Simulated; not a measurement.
# Molecular dynamics of C2H2ClF

Input:

```yaml
crystal:
  periodic: [false, false, false]
  atoms:
    - { symbol: C, position_ang: [-0.31617, 0.678857, 0.124372] }
    - { symbol: C, position_ang: [0.309316, -0.468725, -0.107371] }
    - { symbol: F, position_ang: [1.625399, -0.554664, -0.297211] }
    - { symbol: Cl, position_ang: [-0.450225, -2.021368, -0.202766] }
    - { symbol: H, position_ang: [0.261585, 1.596291, 0.163271] }
    - { symbol: H, position_ang: [-1.387805, 0.705709, 0.273404] }
basis:
  gaussian: { orbitals: "6-31G*" }
hamiltonian:
  xc: r2scan
  dispersion: d4
md:
  timestep: 1.0
  n_steps: 300
  ensemble: nve
  temperature: 400.0
  initial_velocities: maxwell_boltzmann
  seed: 772286
  masses: [{ species: H, mass: 2.014 }]
scf:
  lower_state_search: "off"
```

Run as:

```bash
$ dft run input.yaml --threads 1 --pin off --max-ram 2048MiB --backend cpu --events-out ev --progress --plain --runs-dir out
```

It starts from a relaxed structure.

Output, in part (step lines, the closing report, with atoms numbered from 0):

```
md step     0: t =     0.00 fs  T =   400.0 K  F+E_penalty+E_count = -17341.33643750 eV  E_kin = 0.206816 eV  conserved = -17341.12962150 eV  (17 SCF iters)
md step     1: t =     1.00 fs  T =   391.4 K  F+E_penalty+E_count = -17341.33191581 eV  E_kin = 0.202349 eV  conserved = -17341.12956731 eV  (20 SCF iters)
md step     2: t =     2.00 fs  T =   368.1 K  F+E_penalty+E_count = -17341.31969051 eV  E_kin = 0.190301 eV  conserved = -17341.12938977 eV  (20 SCF iters)
md step     3: t =     3.00 fs  T =   335.4 K  F+E_penalty+E_count = -17341.30259241 eV  E_kin = 0.173402 eV  conserved = -17341.12919058 eV  (20 SCF iters)
md step     4: t =     4.00 fs  T =   299.2 K  F+E_penalty+E_count = -17341.28377480 eV  E_kin = 0.154710 eV  conserved = -17341.12906432 eV  (20 SCF iters)
md step     5: t =     5.00 fs  T =   263.4 K  F+E_penalty+E_count = -17341.26524533 eV  E_kin = 0.136200 eV  conserved = -17341.12904528 eV  (20 SCF iters)
md step     6: t =     6.00 fs  T =   228.7 K  F+E_penalty+E_count = -17341.24733979 eV  E_kin = 0.118249 eV  conserved = -17341.12909092 eV  (21 SCF iters)
md step     7: t =     7.00 fs  T =   194.0 K  F+E_penalty+E_count = -17341.22940207 eV  E_kin = 0.100295 eV  conserved = -17341.12910679 eV  (21 SCF iters)
[... lines left out ...]
md step   297: t =   297.00 fs  T =   200.6 K  F+E_penalty+E_count = -17341.23309980 eV  E_kin = 0.103743 eV  conserved = -17341.12935635 eV  (21 SCF iters)
md step   298: t =   298.00 fs  T =   214.4 K  F+E_penalty+E_count = -17341.24023247 eV  E_kin = 0.110863 eV  conserved = -17341.12936983 eV  (21 SCF iters)
md step   299: t =   299.00 fs  T =   221.1 K  F+E_penalty+E_count = -17341.24359645 eV  E_kin = 0.114295 eV  conserved = -17341.12930149 eV  (21 SCF iters)
md step   300: t =   300.00 fs  T =   222.6 K  F+E_penalty+E_count = -17341.24429373 eV  E_kin = 0.115103 eV  conserved = -17341.12919122 eV  (21 SCF iters)
Total energy: -17341.24429893 eV, -637.2789736681 hartree
Atom 0 at    -0.340426     0.707053     0.108930 Å, force     0.115748    -0.590368     0.299432 eV/Å
Atom 1 at     0.284651    -0.463777    -0.097522 Å, force     0.601137     0.915560    -0.149063 eV/Å
Atom 2 at     1.605768    -0.621491    -0.306759 Å, force    -0.151210     0.783350     0.185395 eV/Å
Atom 3 at    -0.419076    -1.997744    -0.200235 Å, force    -0.914205    -0.841791     0.006079 eV/Å
Atom 4 at     0.229034     1.639035     0.229208 Å, force    -0.250290    -0.442450    -0.205926 eV/Å
Atom 5 at    -1.426586     0.679873     0.286335 Å, force     0.598820     0.175699    -0.135916 eV/Å
Dipole moment:    -0.143209     0.211655     0.069487 e Å
```

The steps, from the saved trajectory:

```
time (fs)  T (K)  potential energy less start (eV)  conserved less start (meV/atom)
      0.0    400                             0.000                             0.00
     10.0    102                             0.155                             0.16
     20.0    184                             0.112                             0.06
     30.0    156                             0.127                             0.12
     40.0    311                             0.046                             0.05
     50.0    162                             0.124                             0.12
     60.0    188                             0.110                             0.08
     70.0    139                             0.136                             0.11
     80.0    333                             0.035                             0.04
     90.0     99                             0.157                             0.16
    100.0    241                             0.082                             0.04
    110.0    117                             0.147                             0.15
    120.0    327                             0.038                             0.04
    130.0    128                             0.142                             0.14
    140.0    181                             0.114                             0.06
    150.0    207                             0.101                             0.10
    160.0    284                             0.061                             0.08
    170.0    105                             0.153                             0.12
    180.0    251                             0.077                             0.04
    190.0     94                             0.159                             0.14
    200.0    359                             0.021                             0.03
    210.0    140                             0.135                             0.12
    220.0    181                             0.114                             0.06
    230.0    163                             0.123                             0.13
    240.0    311                             0.046                             0.03
    250.0    149                             0.130                             0.11
    260.0    200                             0.104                             0.06
    270.0    134                             0.138                             0.12
    280.0    345                             0.029                             0.03
    290.0     96                             0.158                             0.12
    300.0    223                             0.092                             0.07
```

All steps were run. The conserved energy stayed within 0.16 meV per atom of its start (net change 0.072 meV per atom), so the integration is sound. The temperature averaged 0.50 of the 400 K drawn at the start: a run that starts near a minimum puts about half its kinetic energy into the potential. A run of 0.3 ps of so small a system gives no equilibrium averages.

The same pairs are bonded in the first frame and the last. Pairs count as bonded within 1.25 times the sum of covalent radii (0.12 Å more for H–H).

Last frame:

```xyz
6
Properties=species:S:1:pos:R:3
C -0.340 0.707 0.109
C 0.285 -0.464 -0.098
F 1.606 -0.622 -0.307
Cl -0.419 -1.998 -0.200
H 0.229 1.639 0.229
H -1.427 0.680 0.286
```

Run time: 4.2 min on 1 thread of Intel(R) Xeon(R) 6975P-C (Granite Rapids), on a shared host, peak memory 0.24 GiB.
